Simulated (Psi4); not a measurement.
# CH4AlN (SMILES C#[N+][AlH3-]) at wB97M-V/6-31G(d) (spherical functions, ints tolerance 1e-08, sweep point 4)

Aim: the vertical electron affinity of CH4AlN at wB97M-V/6-31G* (spherical functions, ints tolerance 1e-08, sweep point 4), from 2 runs. 

The results are computed with Psi4 1.11.

4 further runs of the same task are left out: 4 set aside as unsound or not needed.

## 1. The structure to begin with

The species is CH4AlN (7 atoms), meant as a singlet with charge 0. As SMILES, `C#[N+][AlH3-]`. Geometry: a GFN2-xTB relaxation, a rough one for these elements and not checked as a minimum.

Bond lengths: C1–N2 1.139 Å, N2–Al3 2.000 Å, C1–H4 1.060 Å, Al3–H5 1.564 Å, Al3–H6 1.565 Å, Al3–H7 1.566 Å. Angles: C1–N2–Al3 178.2°, N2–C1–H4 179.8°, N2–Al3–H5 97.0°, N2–Al3–H6 96.3°, N2–Al3–H7 96.1°, H5–Al3–H6 118.7°, H5–Al3–H7 118.8°, H6–Al3–H7 118.7°.

## 2. The energy at wB97M-V/6-31G(d) (spherical functions, ints tolerance 1e-08, sweep point 4)

ch4aln.dat reads:

```
memory 1600 MB

molecule {
  C     -0.725960    -1.719500     0.228770
  N     -0.304390    -0.672260     0.076330
  Al     0.484780     1.150880    -0.155310
  H     -1.120610    -2.692910     0.372220
  H     -0.078600     1.420840    -1.589300
  H     -0.233890     1.806040     1.070950
  H      1.978670     0.706910    -0.003660
  symmetry c1
}

set globals {
  basis                6-31G*
  puream               true
  scf_type             direct
  dft_radial_points    99
  dft_spherical_points 590
  ints_tolerance       1e-08
  maxiter              60
}

energy("wb97m-v")
```

Launch:

```bash
psi4 -n 1 ch4aln.dat ch4aln.out
```

ch4aln.out:

```text
[...]
  Running in c1 symmetry.
[...]
  Nuclear repulsion =   83.929207868011247
[...]
  Multiplicity = 1
[...]
  Nalpha       = 15
  Nbeta        = 15
[...]
    Number of basis functions: 54
[...]
   @DF-RKS iter   1:  -337.46632749108346   -9.32614e-01   8.03751e-03 ADIIS/DIIS
[...]
   @RKS iter   9:  -337.56248232871661   -2.14529e-08   6.73575e-07 DIIS
[...]
    Orbital Energies [Eh]
    ---------------------
    Doubly Occupied:
       1A    -56.245771     2A    -14.619993     3A    -10.484809
       4A     -4.235319     5A     -2.751795     6A     -2.745795
       7A     -2.745793     8A     -1.126765     9A     -0.780576
      10A     -0.649063    11A     -0.542290    12A     -0.542275
      13A     -0.450430    14A     -0.352757    15A     -0.352668
[...]
  @RKS Final Energy:  -337.56248232871661
   => Energetics <=
    Nuclear Repulsion Energy =             83.9292078680112468
    One-Electron Energy =                -630.8923403603466795
    Two-Electron Energy =                 233.0411784104791195
    DFT Exchange-Correlation Energy =     -23.7643205417840342
    Empirical Dispersion Energy =           0.0000000000000000
    VV10 Nonlocal Energy =                  0.1237922949237991
    Total Energy =                       -337.5624823287166123
[...]
 Multipole Moments:
 ------------------------------------------------------------------------------------
     Multipole            Electronic (a.u.)      Nuclear  (a.u.)        Total (a.u.)
 ------------------------------------------------------------------------------------
 L = 1.  Multiply by 2.5417464519 to convert [e a0] to [Debye]
 Dipole X            :         -1.0117017            0.0303027           -0.9813990
 Dipole Y            :         -2.3308385           -0.0136428           -2.3444813
 Dipole Z            :          0.2877861            0.0294718            0.3172580
 Magnitude           :                                                    2.5613257
[...]
```

Run time: 64 s. Hardware: 1 thread of Intel Xeon Platinum 8488C (Sapphire Rapids), shared host; peak memory 0.92 GiB.

## 3. The doublet anion, same level

calc.in reads:

```
memory 1600 MB

molecule molecule1 {
  -1 2
  C     -0.725960    -1.719500     0.228770
  N     -0.304390    -0.672260     0.076330
  Al     0.484780     1.150880    -0.155310
  H     -1.120610    -2.692910     0.372220
  H     -0.078600     1.420840    -1.589300
  H     -0.233890     1.806040     1.070950
  H      1.978670     0.706910    -0.003660
  units angstrom
  symmetry c1
}

set globals {
  reference            uks
  puream               true
  scf_type             direct
  dft_radial_points    99
  dft_spherical_points 590
  ints_tolerance       1e-08
  maxiter              150
}

result, w = energy("wb97m-v/6-31G*", return_wfn=True)
```

Launch:

```bash
psi4 -n 1 calc.in calc.out
```

calc.out:

```text
[...]
  Running in c1 symmetry.
[...]
  Nuclear repulsion =   83.929207868011247
[...]
  Multiplicity = 2
[...]
  Nalpha       = 16
  Nbeta        = 15
[...]
    Number of basis functions: 54
[...]
   @DF-UKS iter   1:  -337.32881634970545   -7.95103e-01   1.04724e-02 ADIIS/DIIS
[...]
   @UKS iter  15:  -337.50104419201983   -3.67282e-09   7.06276e-07 DIIS
[...]
   @S^2 Observed:                7.516306758E-01
[...]
    Orbital Energies [Eh]
    ---------------------
    Alpha Occupied:
       1A    -56.059804     2A    -14.274849     3A    -10.135586
       4A     -4.046635     5A     -2.560951     6A     -2.558611
       7A     -2.558258     8A     -0.802778     9A     -0.480493
      10A     -0.370814    11A     -0.254008    12A     -0.252844
      13A     -0.239152    14A     -0.176851    15A     -0.175284
      16A      0.075137
    Alpha Virtual:
      17A      0.243952    18A      0.301251    19A      0.305634
      20A      0.338354    21A      0.350077    22A      0.376015
      23A      0.430020    24A      0.500169    25A      0.501912
[...]
  @UKS Final Energy:  -337.50104419201983
   => Energetics <=
    Nuclear Repulsion Energy =             83.9292078680112468
    One-Electron Energy =                -638.2513606836828330
    Two-Electron Energy =                 240.6193455977030169
    DFT Exchange-Correlation Energy =     -23.9246801413145640
    Empirical Dispersion Energy =           0.0000000000000000
    VV10 Nonlocal Energy =                  0.1264431672633997
    Total Energy =                       -337.5010441920197763
[...]
 Multipole Moments:
 ------------------------------------------------------------------------------------
     Multipole            Electronic (a.u.)      Nuclear  (a.u.)        Total (a.u.)
 ------------------------------------------------------------------------------------
 L = 1.  Multiply by 2.5417464519 to convert [e a0] to [Debye]
 Dipole X            :         -0.2603732            0.0303027           -0.2300705
 Dipole Y            :         -0.5517262           -0.0136428           -0.5653690
 Dipole Z            :          0.0615325            0.0294718            0.0910044
 Magnitude           :                                                    0.6171356
[...]
```

Run time: 2.1 min. Hardware: 1 thread of Intel Xeon Platinum 8488C (Sapphire Rapids), shared host; peak memory 0.93 GiB.

## 4. Outcome

Level: wB97M-V/6-31G* (spherical functions, ints tolerance 1e-08, sweep point 4).

| quantity | value |
| --- | --- |
| singlet CH4AlN: total energy | -337.56248 Eh |
| singlet CH4AlN: dipole moment | 6.51 D |
| singlet CH4AlN: HOMO energy | -9.60 eV |
| singlet CH4AlN: LUMO energy | 1.30 eV |
| singlet CH4AlN: HOMO–LUMO gap | 10.90 eV |
| doublet anion: total energy | -337.50104 Eh |
| doublet anion: HOMO energy (highest over α and β) | 2.04 eV |
| doublet anion: LUMO energy (lowest over α and β) | 6.64 eV |
| doublet anion: ⟨S²⟩ | 0.752 |
| vertical electron affinity (to the doublet anion) | -1.672 eV |

**Reading.** The anion lies 1.67 eV (161 kJ/mol) above the neutral: the electron isn't bound at this level, and such a value depends on the basis. Without diffuse functions anions come out too high. The HOMO (doublet anion) lies at positive energy, 2.04 eV; only total energies tell whether the electron is bound.
